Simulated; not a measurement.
System: rock-salt TiC. Method: LDA (PAW).

Numerical settings: plane-wave cutoff 520 eV, 26×26×26 k mesh, Fermi–Dirac smearing of width 0.056 eV, no spin polarisation, scalar-relativistic PAW data made under PBE.

Computed at the level's own relaxed cell.

Hill averages of the elastic tensor: K = 282.1 GPa, G = 196.4 GPa. Volume 9.669 Å³/atom, mean atomic mass 29.939 u.

Task: Work out the density, the sound velocities of a polycrystal and the elastic Debye temperature, and Pugh's ratio at this level.

Result: ρ = 1.66054 × 29.939/9.669 = 5.142 g/cm³. v_l = √[(K + 4G/3)/ρ] = 10.285 km/s and v_t = √(G/ρ) = 6.180 km/s. The mean follows from 3/v_m³ = 1/v_l³ + 2/v_t³: v_m = 6.836 km/s. Θ_D = (ħ/k_B) v_m (6π²/V)^(1/3) = 76.38 K Å s/km × 6.836 × 1.8296 Å⁻¹ = 955 K, counting all atoms of the cell. K/G = 1.44, to be set beside Pugh's rough bound of 1.75 between brittle and ductile metals.
